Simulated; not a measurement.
Job for the program: R-CCSD(T)/aug-cc-pVDZ on C2H2 (SMILES C#C) with ghost functions, monomers drawn apart or pushed together.

Input:
```yaml
crystal:
  periodic: [false, false, false]
  atoms:
    - {symbol: C, position_ang: [-0.43737409, 0.42783225, -1.03061636]}
    - {symbol: C, position_ang: [-0.04093733, 0.04010681, 0.03031240]}
    - {symbol: H, position_ang: [-0.79032340, 0.77302012, -1.97158665]}
    - {symbol: H, position_ang: [0.30879242, -0.30193930, 0.97438525]}
basis:
  gaussian:
    orbitals: aug-cc-pVDZ
    ghost_atoms:
      - {symbol: N, position_ang: [0.50188672, -0.49293007, 5.02379182]}
      - {symbol: N, position_ang: [0.57552593, -0.56386774, 3.93803977]}
magnetization: {spin_polarized: false}
correlation: {method: ccsd_t, electrons: outside_noble_gas}
scf: {lower_state_search: off}
```

The log:

```
WARN dft: RAYON_NUM_THREADS=1 ignored (pool sized by the plan → 1); use --threads N
Functional definition: HF
these checks for a lower state are left out or cut short: stability, starts, cluster_reference, orbital_swaps, neighbouring_geometries, increment
integrals: 0.14 GiB planned
901 factors; integrals over basis functions are off by at most 7.7e-4 eV
mean field: 0.17 GiB planned
mean field evaluation 1: about -2089.0881 eV, gradient 2.3e1 eV
mean field evaluation 2: about -2089.0884 eV, gradient 2.3e1 eV
mean field evaluation 4: about -2090.6081 eV, gradient 1.6e0 eV
mean field evaluation 8: about -2090.6181 eV, gradient 3.6e-5 eV
mean field -2090.61811528 eV, -76.8287986646 hartree, gradient 1.9e-6 eV, S^2 0.000000; 0 other end points of the search recorded, 0 dependent functions left out
2 core orbitals not correlated
reference -2090.61811528 eV, -76.8287986646 hartree; 5, 5 occupied and 103, 103 virtual orbitals, 901 factors
second order -7.13180716 eV of doubles, -0.00000000 eV of singles
coupled cluster: 0.43 GiB planned
cycle   1  -7.28105391 eV  change   -1.5e-1 eV  update   6.5e-2
cycle   2  -7.51233809 eV  change   -2.3e-1 eV  update   2.2e-2
cycle   3  -7.56711897 eV  change   -5.5e-2 eV  update   1.0e-2
cycle   4  -7.57283524 eV  change   -5.7e-3 eV  update   3.1e-3
cycle   5  -7.57404094 eV  change   -1.2e-3 eV  update   7.6e-4
cycle   6  -7.57412804 eV  change   -8.7e-5 eV  update   2.0e-4
cycle   7  -7.57419302 eV  change   -6.5e-5 eV  update   4.6e-5
cycle   8  -7.57421465 eV  change   -2.2e-5 eV  update   1.6e-5
cycle   9  -7.57421168 eV  change    3.0e-6 eV  update   4.5e-6
perturbative correction -0.32997366 eV, -0.0121263083 hartree
Total energy: -2098.52230061 eV, -77.1192721180 hartree
Checks for a lower state left out: stability, starts, cluster_reference, orbital_swaps, neighbouring_geometries, increment
```

The run converged.

Cost: roughly 6 core-seconds.
